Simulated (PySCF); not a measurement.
## Identify the compound

Molecular formula: C5H8. Simulated spectra:

1H NMR (400 MHz, computed): δ 4.70 (sept, J = 4.1 Hz, 2H), 1.73 (t, J = 4.1 Hz, 6H).

13C{1H} NMR (computed): δ 230.5 (C), 106.0 (C), 77.9 (CH2), 22.3 (CH3, 2C).

Calculated, not measured (PySCF 2.14.0 with density-fitted response routines): J couplings at B3LYP/pcJ-1 (without the spin–dipole term), PBE0-D3(BJ)/def2-SVP structure, shielding tensors at CAM-B3LYP/pcSseg-2 (GIAO). Non-relativistic, one conformer, averaged over atoms made equivalent by symmetry, fast rotation or ring inversion, gas phase.

Scale: 1H (31.34 ppm), 13C (182.55 ppm) vs TMS (reference shieldings calculated alike).

Task: Propose a structure and justify it.

Result: 
1. The formula gives 2 degrees of unsaturation (no ring in the answer).
2. 4 carbon signals for 5 carbons: some carbons are equivalent by symmetry or fast rotation.
3. Carbon types of the structure: 2 × C, 1 × CH2, 2 × CH3, which accounts for all hydrogens.
4. δC 230.5: central carbon of an allene; the central sp carbon of an allene is among the most deshielded carbons of hydrocarbons.
5. δC 106.0, 77.9: terminal carbon of a cumulated C=C=C unit.
6. δC 22.3: allylic methyl carbon; saturated and bonded to C and H only.
7. δH 4.70: hydrogen on a terminal carbon of a cumulated C=C=C unit; attached to an sp2 carbon and in the plane of the double bond.
8. δH 1.73: hydrogen on an allylic methyl carbon; allylic position.

The compound is `C(=C)=C(C)C`.

The data come from this structure; uniqueness wasn't tested.

Multiplet labels drop couplings under 1 Hz and merge nearly equal ones. Shifts are as computed, not scaled to solution data. Of 1211 compounds with measured shifts, 218 miss one by over three times the rms of a fit or turn the order of signals round; such compounds aren't used in these exercises.

Wall-clock times with 13 atoms in the input: B3LYP/pcJ-1 indirect spin-spin coupling, 36 s; CAM-B3LYP/pcSseg-2 NMR shielding, 54 s. They ran on one thread (processor not recorded). This isn't a like-for-like benchmark.
